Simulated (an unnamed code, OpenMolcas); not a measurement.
# Computed against measured: atomisation enthalpy at 298 K

8 molecules of light elements (H to F); the atomisation enthalpy at 298 K in kJ/mol, computed less measured. Shapes, held fixed at every level: PBE0-D4/def2-TZVP. Flexible molecules stand in one conformer, not always the lowest. Thermal terms are harmonic and unscaled (B3LYP/6-31G*, PBE/def2-SVP, PBE0-D4/def2-TZVP); the spin-orbit lowering of the free atoms is taken from their spectra. Programs: unnamed code, OpenMolcas 26.06. A level may come from different programs for different species; with the same settings they agree closely. Measured values: Active Thermochemical Tables, CRC Handbook of Chemistry and Physics.

Levels: A = revPBE/6-31G* (spherical functions); B = M06-L/6-31G* (spherical functions); C = wB97X/6-31G* (spherical functions); D = PBE-QIDH/6-31G* (spherical functions).

```
                 molecule  from tabulated heats     A    B    C     D
     C4H6 (1,3-butadiene)                  4065   -32  -21  -15  -105
    C3H8O (methoxyethane)                  4360   -57  -49   +9  -134
 C4H6O2 (methyl acrylate)                  5007   -52  -47  -30  -170
       C4H8 (cyclobutane)                  4584   -47  -21  +25   -92
          C4H8 (1-butene)                  4612   -60  -40   -2  -121
         C4H8 (isobutene)                  4629   -62  -38   -3  -122
    C4H8O (butyraldehyde)                  5066   -47  -25  +13  -130
C4H11N (SMILES CC(C)(C)N)                  5859  -119  -90   -8  -192
```

Task: Which level does best on this set, which worst, and which err to one side?

Result: 
```
                                level                    kind  mean error  mean absolute error  worst case
  revPBE/6-31G* (spherical functions)                     GGA       -59.5                 59.5      C4H11N
   M06-L/6-31G* (spherical functions)                meta-GGA       -41.4                 41.4      C4H11N
   wB97X/6-31G* (spherical functions)  range-separated hybrid        -1.4                 13.1      C4H6O2
PBE-QIDH/6-31G* (spherical functions)           double hybrid      -133.2                133.2      C4H11N
```

On this set wB97X/6-31G* (spherical functions) has the smallest mean absolute error and PBE-QIDH/6-31G* (spherical functions) the largest. revPBE/6-31G* (spherical functions) is too low in 8 of 8; M06-L/6-31G* (spherical functions) is too low in 8 of 8; PBE-QIDH/6-31G* (spherical functions) is too low in 8 of 8. Heats of the atoms come from ATcT where it has them. The tabulated value of C4H6O2 is in doubt (older tables, estimates, or at odds with other calculations) and kept here. Over the 7 molecules whose values aren't doubted the mean absolute errors are A 60.6; B 40.6; C 10.7; D 128.0. A functional in a double-zeta set wins here by errors that cancel. The set is small.

Run times: PBE0-D4/def2-TZVP vibrational analysis in the unnamed code (4 runs, 12 to 16 atoms), 40 s to 5.2 min each on 2 to 4 threads. Each time covers all that its run computed. Some hosts were shared with other jobs. The unnamed code was a development build.
